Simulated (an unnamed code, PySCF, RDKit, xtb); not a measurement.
# CH2LiSi+: a search for the lowest isomer, part 2 of 2

Given the formula CH2LiSi+ (charge +1) and nothing else, which arrangement of the atoms is the most stable in the gas at 600 K, and what are its properties?

xtb, the unnamed code and PySCF; isolated molecules. The steps go on from the part before.

### Step 12. Density, orbitals and dipole (PBE0/def2-TZVPD)

Contents of input.yaml:

```yaml
crystal:
  periodic: [false, false, false]
  atoms:
    - symbol: C
      position_ang: [0.015809, 0.330459, -0.747346]
    - symbol: Li
      position_ang: [-1.478162, 1.429493, 0.356859]
    - symbol: Si
      position_ang: [0.819960, -0.813546, 0.282527]
    - symbol: H
      position_ang: [-0.684972, -0.036864, -1.517178]
    - symbol: H
      position_ang: [0.562625, 1.227168, -1.087292]
basis:
  gaussian: {orbitals: def2-TZVPD}
hamiltonian: {xc: {name: PBE0}}
output: {forces: true, orbitals: {seedname: orbitals}}
total_charge: 1
```

Started as:

```
$ dft run input.yaml --threads 1 --pin off --max-ram 2610MiB --events-out events.jsonl --progress --plain --runs-dir runs
```

The program printed (excerpt; [...] marks lines left out):

```text
Warning: RAYON_NUM_THREADS=1 ignored (pool sized by the plan → 1); use --threads N
Functional definition: PBE0
  name "PBE0"
[...]
737 factors; their error is unknown
[...]
mean field -9139.46106746 eV, -335.8689992800 hartree, gradient 1.4e-5 eV, S^2 0.000000; 0 other end points of the search recorded, 0 dependent functions left out
[...]
reference -9139.46110076 eV, -335.8690005036 hartree; 12, 12 occupied and 103, 103 virtual orbitals, 737 factors
Total energy: -9139.46110076 eV, -335.8690005036 hartree
Atom 0 at     0.015809     0.330459    -0.747346 Å, force     0.119272    -0.085688    -0.094292 eV/Å
Atom 1 at    -1.478162     1.429493     0.356859 Å, force     0.096057    -0.075016    -0.058206 eV/Å
Atom 2 at     0.819960    -0.813546     0.282527 Å, force    -0.168295     0.211048    -0.132075 eV/Å
Atom 3 at    -0.684972    -0.036864    -1.517178 Å, force     0.081566     0.081305     0.178494 eV/Å
Atom 4 at     0.562625     1.227168    -1.087292 Å, force    -0.128599    -0.131649     0.106079 eV/Å
Dipole moment:    -1.088363     0.949965     0.365426 e Å
```

It took 0.94 s on 1 thread of AMD EPYC 9R45 (Zen 5), shared host.

### Step 13. Frequencies after a tight-binding relaxation (GFN2-xTB)

Contents of start.xyz:

```xyz
5
c141
C      0.015809     0.330459    -0.747346
Li    -1.478162     1.429493     0.356859
Si     0.819960    -0.813546     0.282527
H     -0.684972    -0.036864    -1.517178
H      0.562625     1.227168    -1.087292
```

Started as:

```
$ xtb start.xyz --gfn 2 --ohess tight --chrg 1
```

The program printed (excerpt; [...] marks lines left out):

```text
* xtb version 6.7.1
[...]
          :  # basis functions                  20          :
[...]
          :  # electrons                        10          :
[...]
          :  Hamiltonian                  GFN2-xTB          :
[...]
          :  net charge                          1          :
          :  unpaired electrons                  0          :
[...]
   *** convergence criteria satisfied after 14 iterations ***
[...]
   *** GEOMETRY OPTIMIZATION CONVERGED AFTER 9 ITERATIONS ***
[...]
   *** convergence criteria satisfied after 3 iterations ***
[...]
         ::                     SUMMARY                     ::
         :::::::::::::::::::::::::::::::::::::::::::::::::::::
         :: total energy              -4.706724678475 Eh    ::
         :: gradient norm              0.000252117267 Eh/a0 ::
         :: HOMO-LUMO gap              2.614011626159 eV    ::
         ::.................................................::
         :: SCC energy                -4.772759414826 Eh    ::
         :: -> isotropic ES            0.109837942559 Eh    ::
         :: -> anisotropic ES         -0.007424357764 Eh    ::
         :: -> anisotropic XC         -0.012695054615 Eh    ::
         :: -> dispersion             -0.001596383190 Eh    ::
         :: repulsion energy           0.066034736352 Eh    ::
         :: add. restraining           0.000000000000 Eh    ::
         :: total charge               1.000000000000 e     ::
         :::::::::::::::::::::::::::::::::::::::::::::::::::::
[...]
         5        2.0000           -0.5331050             -14.5065 (HOMO)
         6                         -0.4370417             -11.8925 (LUMO)
[...]
     #   Z          covCN         q      C6AA      α(0)
     1   6 C        3.492    -0.348    30.238     8.183
     2   3 Li       1.332     0.600    32.316    17.198
     3  14 Si       1.457     0.508   188.006    29.309
     4   1 H        0.926     0.120     1.613     1.986
     5   1 H        0.926     0.120     1.613     1.986
[...]
          | TOTAL ENERGY               -4.706724678475 Eh   |
          | TOTAL ENTHALPY             -4.677290513372 Eh   |
          | TOTAL FREE ENERGY          -4.708796876822 Eh   |
          | GRADIENT NORM               0.000252187648 Eh/α |
[...]
```

### Step 14. Electronic excitations (TD-CAM-B3LYP/def2-SVPD)

An in-house driver calls PySCF's response routines at TD-CAM-B3LYP/def2-SVPD; it has no typed input.

The program printed:

```text
coarse grid: 5024 points
cycle   1  E = -335.7891434854  dE =  2.174e-01  |g| = 4.028e-01  |ddm| = 2.199e+00
cycle   2  E = -335.7651711820  dE =  2.397e-02  |g| = 4.893e-01  |ddm| = 9.712e-01
cycle   3  E = -335.8389116229  dE = -7.374e-02  |g| = 3.230e-02  |ddm| = 5.163e-01
cycle   4  E = -335.8393329193  dE = -4.213e-04  |g| = 4.263e-03  |ddm| = 7.877e-02
cycle   5  E = -335.8393463220  dE = -1.340e-05  |g| = 1.099e-03  |ddm| = 1.284e-02
cycle   6  E = -335.8393473497  dE = -1.028e-06  |g| = 3.027e-04  |ddm| = 2.830e-03
final grid: 44728 points
cycle   7  E = -335.8815924660  dE = -1.978e-05  |g| = 2.230e-03  |ddm| = 2.514e-02
cycle   8  E = -335.8815925463  dE = -8.028e-08  |g| = 2.272e-03  |ddm| = 5.973e-03
cycle   9  E = -335.8815940875  dE = -1.541e-06  |g| = 3.556e-04  |ddm| = 2.516e-03
cycle  10  E = -335.8815941422  dE = -5.473e-08  |g| = 7.183e-05  |ddm| = 6.899e-04
cycle  11  E = -335.8815941454  dE = -3.253e-09  |g| = 2.020e-05  |ddm| = 1.912e-04
cycle  12  E = -335.8815941458  dE = -3.913e-10  |g| = 3.836e-06  |ddm| = 6.469e-05
converged SCF energy = -335.8815941458

Static polarisability (au): isotropic 42.737, principal 36.420 38.596 53.196

Singlet excitations
state   eV       nm        f      main configurations
  1   3.2265    384.3   0.00703   H->L 0.98
  2   4.0324    307.5   0.02435   H-1->L 0.98
  3   4.7022    263.7   0.04925   H->L+1 0.68, H-1->L+1 0.28
  4   5.6050    221.2   0.11617   H-1->L+1 0.64, H->L+1 0.26
  5   5.9121    209.7   0.12598   H->L+2 0.91
  6   6.7812    182.8   0.03043   H-1->L+2 0.90
  7   6.9837    177.5   0.06135   H->L+3 0.90
  8   7.2464    171.1   0.04657   H->L+4 0.91

Triplet excitations (Tamm-Dancoff, eV): 2.3382 3.2062 3.2302
```

The roots found:

| excited state | energy (eV) | strength |
| --- | --- | --- |
| 1 | 3.227 | 0.0070 |
| 2 | 4.032 | 0.0244 |
| 3 | 4.702 | 0.0493 |
| 4 | 5.605 | 0.1162 |
| 5 | 5.912 | 0.1260 |
| 6 | 6.781 | 0.0304 |
| 7 | 6.984 | 0.0614 |
| 8 | 7.246 | 0.0466 |

### Step 15. NMR shieldings (GIAO PBE0/pcSseg-1)

An in-house driver calls PySCF's response routines at GIAO PBE0/pcSseg-1; it has no typed input.

The program printed:

```text
coarse grid: 5024 points
cycle   1  E = -335.7474043982  dE =  2.637e-01  |g| = 4.890e-01  |ddm| = 1.928e+00
cycle   2  E = -335.5605098621  dE =  1.869e-01  |g| = 8.675e-01  |ddm| = 1.143e+00
cycle   3  E = -335.8147195907  dE = -2.542e-01  |g| = 6.324e-02  |ddm| = 8.639e-01
cycle   4  E = -335.8163350653  dE = -1.615e-03  |g| = 1.759e-02  |ddm| = 1.281e-01
cycle   5  E = -335.8164491230  dE = -1.141e-04  |g| = 3.808e-03  |ddm| = 2.750e-02
cycle   6  E = -335.8164529083  dE = -3.785e-06  |g| = 3.385e-04  |ddm| = 3.790e-03
final grid: 44728 points
cycle   7  E = -335.8255965799  dE = -1.953e-05  |g| = 4.796e-03  |ddm| = 1.051e-02
cycle   8  E = -335.8255836914  dE =  1.289e-05  |g| = 8.026e-03  |ddm| = 1.027e-02
cycle   9  E = -335.8256030991  dE = -1.941e-05  |g| = 3.944e-04  |ddm| = 6.972e-03
cycle  10  E = -335.8256031326  dE = -3.352e-08  |g| = 4.285e-05  |ddm| = 4.799e-04
cycle  11  E = -335.8256031331  dE = -5.611e-10  |g| = 1.561e-05  |ddm| = 8.135e-05
converged SCF energy = -335.8256031331

GIAO shielding tensors (ppm)
atom      isotropic    diamagn.    paramagn.     s11        s22        s33       span
  0 C       67.635     264.406    -196.771   -131.746    100.218    234.433    366.180
  1 Li      91.303      97.161      -5.858     86.425     86.758    100.727     14.302
  2 Si    -310.375     875.797   -1186.172   -959.837   -473.683    502.394   1462.231
  3 H       25.552      29.841      -4.289     18.057     28.222     30.377     12.319
  4 H       25.552      29.679      -4.127     18.057     28.222     30.377     12.320
```

Isotropic shieldings (absolute, not shifts):

| atoms | shielding (ppm) |
| --- | --- |
| C1 | 67.6 |
| Li2 | 91.3 |
| Si3 | -310.4 |
| H4 | 25.55 |
| H5 | 25.55 |

### Step 16. One electron fewer at the same geometry (PBE0/def2-TZVPD)

Contents of input.yaml:

```yaml
crystal:
  periodic: [false, false, false]
  atoms:
    - {symbol: C, position_ang: [0.015809, 0.330459, -0.747346]}
    - {symbol: Li, position_ang: [-1.478162, 1.429493, 0.356859]}
    - {symbol: Si, position_ang: [0.819960, -0.813546, 0.282527]}
    - {symbol: H, position_ang: [-0.684972, -0.036864, -1.517178]}
    - {symbol: H, position_ang: [0.562625, 1.227168, -1.087292]}
basis:
  gaussian:
    orbitals: def2-TZVPD
total_charge: 2
magnetization:
  spin_polarized: true
  initial_magnetization: 1
hamiltonian:
  xc: pbe0
```

Started as:

```
$ dft run input.yaml --threads 1 --pin off --max-ram 2610MiB --events-out events.jsonl --progress --plain --runs-dir runs
```

The program printed:

```text
Warning: RAYON_NUM_THREADS=1 ignored (pool sized by the plan → 1); use --threads N
[... 2 set-up lines as earlier in the session ...]
  parameter a = 0.25
  parameter kappa = 0.804
  parameter beta = 0.06672455060314922
  exchange = (1 - a)*pbe_x(kappa = kappa, mu = beta*pi^2/3) + a*exact_x
  correlation = pbe_c(beta = beta)
737 factors; their error is unknown
mean field evaluation 1: about -9092.5183 eV, gradient 8.1e1 eV
mean field evaluation 2: about -8970.1627 eV, gradient 1.2e2 eV
mean field evaluation 4: about -9123.7290 eV, gradient 1.3e1 eV
mean field evaluation 8: about -9125.0450 eV, gradient 7.8e-1 eV
mean field evaluation 16: about -9125.0907 eV, gradient 9.2e-3 eV
mean field evaluation 32: about -9125.0709 eV, gradient 1.3e0 eV
mean field -9125.09071603 eV, -335.3408986055 hartree, gradient 2.7e-5 eV, S^2 0.789798; 2 other end points of the search recorded, 0 dependent functions left out
reference -9125.09074026 eV, -335.3408994959 hartree; 12, 11 occupied and 103, 104 virtual orbitals, 737 factors
Total energy: -9125.09074026 eV, -335.3408994959 hartree
```

Wall time 1.9 s (1 thread of AMD EPYC 9R45 (Zen 5), shared host).

Difference from the parent: 14.37 eV.

### Step 17. One electron more at the same geometry (PBE0/def2-TZVPD)

Contents of input.yaml:

```yaml
crystal:
  periodic: [false, false, false]
  atoms:
    - symbol: C
      position_ang: [0.015809, 0.330459, -0.747346]
    - symbol: Li
      position_ang: [-1.478162, 1.429493, 0.356859]
    - symbol: Si
      position_ang: [0.819960, -0.813546, 0.282527]
    - symbol: H
      position_ang: [-0.684972, -0.036864, -1.517178]
    - symbol: H
      position_ang: [0.562625, 1.227168, -1.087292]
basis:
  gaussian:
    orbitals: def2-TZVPD
magnetization:
  spin_polarized: true
  initial_magnetization: 1
hamiltonian:
  xc: {name: PBE0}
scf:
  lower_state_search: "off"
```

Started as:

```
$ dft run input.yaml --threads 1 --pin off --max-ram 2610MiB --events-out events.jsonl --progress --plain --runs-dir runs
```

The program printed (excerpt; [...] marks lines left out):

```text
Warning: RAYON_NUM_THREADS=1 ignored (pool sized by the plan → 1); use --threads N
[... 2 set-up lines as earlier in the session ...]
[...]
737 factors; their error is unknown
[...]
mean field -9144.78950097 eV, -336.0648155998 hartree, gradient 9.3e-6 eV, S^2 0.760019; 0 other end points of the search recorded, 0 dependent functions left out
reference -9144.78955472 eV, -336.0648175750 hartree; 13, 12 occupied and 102, 103 virtual orbitals, 737 factors
Total energy: -9144.78955472 eV, -336.0648175750 hartree
Checks for a lower state left out: stability, starts, cluster_reference, orbital_swaps, neighbouring_geometries, increment
```

Run time: 0.88 s. Hardware: 1 thread of AMD EPYC 9R45 (Zen 5), shared host.

Parent less the species with the added electron: 5.33 eV.

### Step 18. The triplet at the same geometry (PBE0/def2-TZVPD)

Contents of input.yaml:

```yaml
basis:
  gaussian:
    orbitals: def2-TZVPD
crystal:
  periodic: [false, false, false]
  atoms:
    - {symbol: C, position_ang: [0.015809, 0.330459, -0.747346]}
    - {symbol: Li, position_ang: [-1.478162, 1.429493, 0.356859]}
    - {symbol: Si, position_ang: [0.819960, -0.813546, 0.282527]}
    - {symbol: H, position_ang: [-0.684972, -0.036864, -1.517178]}
    - {symbol: H, position_ang: [0.562625, 1.227168, -1.087292]}
total_charge: 1
magnetization:
  spin_polarized: true
  initial_magnetization: 2
hamiltonian:
  xc: {name: PBE0}
```

Started as:

```
$ dft run input.yaml --threads 1 --pin off --max-ram 2610MiB --events-out events.jsonl --progress --plain --runs-dir runs
```

The program printed (excerpt; [...] marks lines left out):

```text
Warning: RAYON_NUM_THREADS=1 ignored (pool sized by the plan → 1); use --threads N
[... 7 set-up lines as earlier in the session ...]
737 factors; their error is unknown
mean field evaluation 1: about -9115.8766 eV, gradient 6.5e1 eV
mean field evaluation 2: about -9051.3675 eV, gradient 9.8e1 eV
mean field evaluation 4: about -9136.6988 eV, gradient 8.4e0 eV
mean field evaluation 8: about -9137.1802 eV, gradient 2.2e-1 eV
mean field evaluation 16: about -9137.1862 eV, gradient 2.0e-3 eV
mean field evaluation 32: about -9136.6053 eV, gradient 3.3e0 eV
mean field -9137.18621887 eV, -335.7854001364 hartree, gradient 1.8e-5 eV, S^2 2.008278; 4 other end points of the search recorded, 0 dependent functions left out
reference -9137.18624955 eV, -335.7854012638 hartree; 13, 11 occupied and 102, 104 virtual orbitals, 737 factors
Total energy: -9137.18624955 eV, -335.7854012638 hartree
```

Run time: 2.5 s. Hardware: 1 thread of AMD EPYC 9R45 (Zen 5), shared host.

It lies 2.27 eV above the singlet.

### Step 19. Stability of the closed-shell solution (PBE0/def2-SVP)

Contents of calc.py:

```python
from pyscf import gto, dft

mol = gto.M(
    atom='''
C        0.015809       0.330459      -0.747346
Li      -1.478162       1.429493       0.356859
Si       0.819960      -0.813546       0.282527
H       -0.684972      -0.036864      -1.517178
H        0.562625       1.227168      -1.087292
''',
    max_memory=1860,
    spin=0,
    verbose=3,
    charge=1,
    basis='def2-svp',
)

calc0 = dft.RKS(mol)
calc0.xc = 'pbe0'
calc0 = calc0.density_fit(auxbasis='def2-universal-jkfit')
calc0.max_cycle = 100
calc0.grids.level = 3
calc0.kernel()
if not calc0.converged:
    calc0 = calc0.newton().run(calc0.mo_coeff, calc0.mo_occ)

e_tot = calc0.e_tot
print('Final energy', e_tot)
mo_i, mo_e, stable_i, stable_e = calc0.stability(internal=True, external=True, return_status=True)
print('stable: internal', stable_i, 'external', stable_e)
```

Started as:

```
$ OMP_NUM_THREADS=1 python calc.py
```

The program printed:

```text
converged SCF energy = -335.721018985232
Final energy -335.7210189852317
<class 'pyscf.df.df_jk.DFRKS'> wavefunction is stable in the internal stability analysis
<class 'pyscf.df.df_jk.DFRKS'> wavefunction is stable in the real -> complex stability analysis
<class 'pyscf.df.df_jk.DFRKS'> wavefunction is stable in the RHF/RKS -> UHF/UKS stability analysis
stable: internal True external True
```

### Step 20. Outcome

What follows sums up all 2 parts.

| quantity | value |
| --- | --- |
| lowest structure found | [Li][CH2][Si] ‡, singlet, Cs |
| next finalist | [Li][Si+]=C, singlet, 11.3 kcal/mol higher in G |
| share at equilibrium, among the finalists | 100.0 % |
| funnel | 21 starts, 4 minima at GFN2-xTB, 7 screening runs, 3 relaxed, 3 ranked |
| harmonic wavenumbers, lowest and highest (PBE0-D3(BJ)/pcseg-1) | 143 and 3136 cm⁻¹ |
| rotational constants, same geometry | 1.165, 0.2539, 0.2175 cm⁻¹ |
| HOMO energy (PBE0/def2-TZVPD) | -12.12 eV |
| LUMO energy (PBE0/def2-TZVPD) | -7.31 eV |
| HOMO–LUMO gap (PBE0/def2-TZVPD) | 4.81 eV |
| lowest excitation (TD-CAM-B3LYP/def2-SVPD) | 3.23 eV (f = 0.007) |
| strongest of the states computed, same level | 5.91 eV (f = 0.126) |
| lowest triplet excitation, same level, Tamm-Dancoff | 2.34 eV |
| vertical ionisation energy | 14.37 eV |
| vertical recombination energy (electron added) | 5.33 eV |
| vertical triplet less singlet | +2.27 eV |

What this shows: The search ends on `[Li][CH2][Si]` ‡. It came from a random start; the drawn patterns missed it. PBE0-D3(BJ)/pcseg-1, HF/def2-TZVPP and MP2/def2-TZVPP already put its bonding pattern lowest among the structures in one piece. Lowest found is not proven lowest: the search is finite, and each finalist counts with one conformer. Bonds to the alkali or alkaline-earth atom are largely ionic, and its place along soft bends is ill-defined.

‡ marks the bonded skeleton alone, with all bonds drawn single: no Lewis structure was assigned that passes a check against the bond lengths.
